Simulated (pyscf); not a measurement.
# Routes from F–GeH₃ + H₂O

The steps in rows 1 and 2 break two bonds and form two; that in row 3 breaks three (Ge–F, Ge–H and O–H) and forms two. Each was searched with GFN2-xTB (tblite) first. Single points on ωB97X-D3(BJ)/def2-SVP structures (PySCF, gas phase). Energies: ωB97M-D3(BJ)/def2-TZVP, kJ/mol, from the separated reactants, singlet surface; ΔG‡ with ideal gas, 1 atm, RRHO with modes under 100 cm⁻¹ raised to 100, one conformer, R ln 2 for chiral ones without a mode under 150 cm⁻¹.

| products | type | ΔE‡ | ΔE | ΔG‡ 298 K | ΔG‡ 900 K | ν‡ (cm⁻¹) |
|---|---|---|---|---|---|---|
| HO–GeH₃ + HF | four-centre exchange | 82.6 | +37.8 | 121.6 | 205.2 | 473i |
| HO–GeH₂–F + H₂ | four-centre exchange | 153.7 | -23.9 | 185.7 | 267.1 | 1392i |
| GeH₂ [singlet] + HF + H₂O | multi-bond step | 154.0 | +216.8 | – | – | 766i |

A dash marks a saddle under its separated products, where this table gives no free-energy barrier. Row 1: On the reactant side the descent ends in a complex, 21.8 kJ/mol under the separated species and 103.8 kJ/mol under the saddle at ωB97X-D3(BJ)/def2-TZVP. On the product side the descent ends in a bound adduct, 41.6 kJ/mol under the separated species and 87.1 kJ/mol under the saddle at ωB97X-D3(BJ)/def2-TZVP. Row 2: On the reactant side the descent ends in a complex, 21.8 kJ/mol under the separated species and 174.2 kJ/mol under the saddle at ωB97X-D3(BJ)/def2-TZVP. Row 3: On the reactant side the descent ends in a complex, 21.7 kJ/mol under the separated species and 185.2 kJ/mol under the saddle at ωB97X-D3(BJ)/def2-TZVP. On the product side the descent ends in an adduct with a F–Ge contact, 101.3 kJ/mol under the separated species and 26.7 kJ/mol under the saddle at ωB97X-D3(BJ)/def2-TZVP. 

Plain bond fissions and candidates not yet searched are not listed, and one of them may be faster. Each barrier is that of the saddle found; lower ones may exist. Elements up to Kr have no core potential and no relativistic terms here.
